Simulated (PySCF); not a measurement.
# Partners of K+

Gas-phase complexes of K+ (charge +1), each in one structure from a short search with a few starts, optimised by PBE0-D3(BJ)/def2-SVPD; other ways of binding may lie lower. Energies in kcal/mol, wB97M-D3(BJ)/def2-TZVPD, counterpoise-corrected (PySCF): interaction is complex less parts frozen as they stand in it, binding adds what it costs to deform them. Contacts are written partner···K+; electrostatic, Pauli and orbital are terms of the uncorrected same energy, whose rest is dispersion or correlation.

Frequency runs check all these structures; these show no clear imaginary mode. 1 further partner within 0.25 kcal/mol of a listed one is not ranked.

(1) Order these partners of K+ by binding energy, strongest first: sulfur dioxide, formic acid, bromide, bifluoride, carbon dioxide, ethylene.

Answers

(1) bifluoride (-122.8), bromide (-109.9), formic acid (-19.3), sulfur dioxide (-12.1), ethylene (-9.3), carbon dioxide (-8.5).
```json
{"partner": "bifluoride", "contact": "F···K", "distance (Å)": "2.45", "binding": "-122.8", "interaction": "-125.0", "electrostatic": "-139.5", "Pauli": "27.3", "orbital": "-12.4"}
{"partner": "bromide", "contact": "Br···K", "distance (Å)": "2.85", "binding": "-109.9", "interaction": "-109.9", "electrostatic": "-125.8", "Pauli": "30.1", "orbital": "-14.0"}
{"partner": "formic acid", "contact": "O···K", "distance (Å)": "2.54", "binding": "-19.3", "interaction": "-20.3", "electrostatic": "-20.9", "Pauli": "8.2", "orbital": "-7.3"}
{"partner": "sulfur dioxide", "contact": "O···K", "distance (Å)": "2.92", "binding": "-12.1", "interaction": "-13.8", "electrostatic": "-12.4", "Pauli": "5.1", "orbital": "-6.0"}
{"partner": "ethylene", "contact": "C···K", "distance (Å)": "3.20", "binding": "-9.3", "interaction": "-9.6", "electrostatic": "-8.2", "Pauli": "4.7", "orbital": "-5.7"}
{"partner": "carbon dioxide", "contact": "O···K", "distance (Å)": "2.65", "binding": "-8.5", "interaction": "-8.8", "electrostatic": "-7.4", "Pauli": "4.3", "orbital": "-5.5"}
```

Time and hardware: 13 timed runs behind this (inputs of 2 to 7 atoms) needed 4 s to 2.3 min of wall time each (median 22 s), on one thread of various Arm Neoverse and Intel Xeon processors. The hosts were shared with other jobs, which can slow a run.
